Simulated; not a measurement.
**C4H6O: vertical spin-state energies in Python**

Which spin state of C4H6O lies lowest at this geometry? A script is to give vertical spin-state energies; the system is C4H6O.

Program: the Python package of the program. Level of theory: PBE/def2-TZVP. These are calculated values, not measurements.

## 1. The structure

Bond lengths: C1–O2 1.384 Å, O2–C3 1.283 Å, C3–C4 1.330 Å, C3–C5 1.447 Å, C4–C5 1.410 Å, C1–H6 1.134 Å, C1–H7 1.134 Å, C1–H8 1.034 Å, C4–H9 1.127 Å, C5–H10 1.067 Å, C5–H11 1.081 Å. Angles (14 of 19 angles, heavy atoms first): C1–O2–C3 110.6°, O2–C3–C4 155.3°, O2–C3–C5 143.9°, C4–C3–C5 60.8°, C3–C4–C5 63.7°, C3–C5–C4 55.5°, O2–C1–H6 107.9°, O2–C1–H7 109.7°, O2–C1–H8 114.3°, C3–C4–H9 144.2°, C5–C4–H9 152.1°, C3–C5–H10 119.1°, C3–C5–H11 116.9°, C4–C5–H10 115.3°.

The script holds or builds the structure itself.

## 2. Script

spin_c4h6o.py

```python
"""Vertical spin-state energies of C4H6O."""

import dft as az

params = {
    "basis": "def2-TZVP",
    "xc": "pbe",
}


def main() -> None:
    geometry_ang = [
        ("C", (-1.6329, -0.2164, -0.7505)),
        ("O", (-0.331, 0.0349, -1.1474)),
        ("C", (0.4513, 0.0694, -0.1313)),
        ("C", (0.7559, 0.0077, 1.1623)),
        ("C", (1.8331, 0.2089, 0.2754)),
        ("H", (-2.2935, -0.1684, -1.6706)),
        ("H", (-2.0118, 0.6449, -0.1178)),
        ("H", (-1.7633, -1.119, -0.2631)),
        ("H", (0.3275, -0.1086, 2.1979)),
        ("H", (2.4932, -0.6216, 0.1647)),
        ("H", (2.2368, 1.211, 0.3011)),
    ]
    mol = az.Crystal.molecule()
    for symbol, xyz in geometry_ang:
        mol = mol.atom(symbol, xyz)

    setup = mol.calculation()
    setup = setup.basis(gaussian=params["basis"]).functional(params["xc"])
    found = {}
    for unpaired in [0, 2]:
        rep = setup.spin("collinear", total=unpaired).run(threads=1).report
        s = unpaired / 2
        found[unpaired] = rep["free_energy_ev"]
        print(f"2S+1 = {unpaired + 1}: E = {found[unpaired]:.5f} eV, <S^2> = {abs(rep['mean_field']['state']['spin_squared']):.3f} (pure state {s * (s + 1):.2f})")
    lowest = min(found, key=found.get)
    for unpaired, e in found.items():
        print(f"multiplicity {unpaired + 1}: {23.060548 * (e - found[lowest]):.1f} kcal/mol above the lowest")


if __name__ == "__main__":
    main()
```

## 3. What the engine is handed

The engine receives this input (first run):

```yaml
crystal:
  periodic: [false, false, false]
  atoms:
    - { symbol: C, position_ang: [-1.6329, -0.2164, -0.7505] }
    - { symbol: O, position_ang: [-0.331, 0.0349, -1.1474] }
    - { symbol: C, position_ang: [0.4513, 0.0694, -0.1313] }
    - { symbol: C, position_ang: [0.7559, 0.0077, 1.1623] }
    - { symbol: C, position_ang: [1.8331, 0.2089, 0.2754] }
    - { symbol: H, position_ang: [-2.2935, -0.1684, -1.6706] }
    - { symbol: H, position_ang: [-2.0118, 0.6449, -0.1178] }
    - { symbol: H, position_ang: [-1.7633, -1.119, -0.2631] }
    - { symbol: H, position_ang: [0.3275, -0.1086, 2.1979] }
    - { symbol: H, position_ang: [2.4932, -0.6216, 0.1647] }
    - { symbol: H, position_ang: [2.2368, 1.211, 0.3011] }
basis:
  gaussian:
    orbitals: def2-TZVP
hamiltonian:
  xc: pbe
magnetization:
  spin_polarized: true
  initial_magnetization: 0.0
```

## 4. Running it

On the command line:

```
python spin_c4h6o.py
```

The log of the run:

```text
2S+1 = 1: E = -6283.70516 eV, <S^2> = 0.000 (pure state 0.00)
2S+1 = 3: E = -6279.76995 eV, <S^2> = 2.006 (pure state 2.00)
multiplicity 1: 0.0 kcal/mol above the lowest
multiplicity 3: 90.7 kcal/mol above the lowest
```

It took 20 s on 1 thread of Arm Neoverse V2, shared host; peak memory 0.34 GiB.

## 5. Inputs of later runs

The engine's inputs for the other runs:

Run 2, against run 1:

```diff
@@ -22 +22 @@
-  initial_magnetization: 0.0
+  initial_magnetization: 2.0
```

## 6. Run by run

The 2 runs, in the order started:

| run | 2S+1 | energy from run 1 (eV) | <S²> | SCF cycles | CPU time (s) |
| --- | --- | --- | --- | --- | --- |
| 1 | 1 | 0.0000 | 0.00 | 19 | 8.1 |
| 2 | 3 | 3.9352 | 2.01 | 30 | 12 |

## 7. Summary of results

```
        quantity             value
   runs compared                 2
          lowest  run 1 (2S+1 = 1)
next above it by          3.935 eV
```

In words: In order: multiplicity 1 (+0.00 eV) and multiplicity 3 (+3.94 eV), all at the one geometry. Total energies depend on the basis set; only differences at equal settings carry meaning. The geometry is a force-field or estimated start, not a minimum of this method, and the basis set is short of its limit. All parts are taken at fixed geometry, without zero-point energy.
